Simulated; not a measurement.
Input for the program: R-PBE0/def2-TZVPPD on CH3F (SMILES CF) with ghost functions. Files ending in .json are basis or fitting sets from the Basis Set Exchange.

Input:
```yaml
crystal:
  periodic: [false, false, false]
  atoms:
    - {symbol: C, position_ang: [-0.38878277, -0.57354343, 3.42980110]}
    - {symbol: F, position_ang: [0.82840653, -0.54719324, 2.75736416]}
    - {symbol: H, position_ang: [-1.18848942, -0.38937116, 2.71199217]}
    - {symbol: H, position_ang: [-0.51336985, -1.55451909, 3.89000527]}
    - {symbol: H, position_ang: [-0.38268874, 0.20320699, 4.19546880]}
basis:
  gaussian:
    orbitals: def2-TZVPPD.json
    ghost_atoms:
      - {symbol: N, position_ang: [-0.43196087, 0.02126841, -0.04456278]}
      - {symbol: N, position_ang: [0.49950556, 0.05338491, -0.61087476]}
hamiltonian:
  xc: {name: PBE0}
scf: {lower_state_search: off}
```

The log:

```
WARN dft: RAYON_NUM_THREADS=1 ignored (pool sized by the plan → 1); use --threads N
Functional definition: PBE0
these checks for a lower state are left out or cut short: stability, starts, cluster_reference, orbital_swaps, neighbouring_geometries, increment
integrals: 0.08 GiB planned
902 factors; their error is unknown
mean field: 0.80 GiB planned
mean field evaluation 1: about -3798.2516 eV, gradient 3.1e1 eV
mean field evaluation 2: about -3798.3181 eV, gradient 3.2e1 eV
mean field evaluation 4: about -3800.2396 eV, gradient 1.7e0 eV
mean field evaluation 8: about -3800.2435 eV, gradient 1.1e-2 eV
mean field evaluation 16: about -3800.2404 eV, gradient 5.8e-6 eV
mean field -3800.24038253 eV, -139.6562581627 hartree, gradient 5.8e-6 eV, S^2 0.000000; 0 other end points of the search recorded, 0 dependent functions left out
reference -3800.24041115 eV, -139.6562592145 hartree; 9, 9 occupied and 193, 193 virtual orbitals, 902 factors
Total energy: -3800.24041115 eV, -139.6562592145 hartree
Checks for a lower state left out: stability, starts, cluster_reference, orbital_swaps, neighbouring_geometries, increment
```

The run converged.

Cost: roughly 2.1 core-seconds.
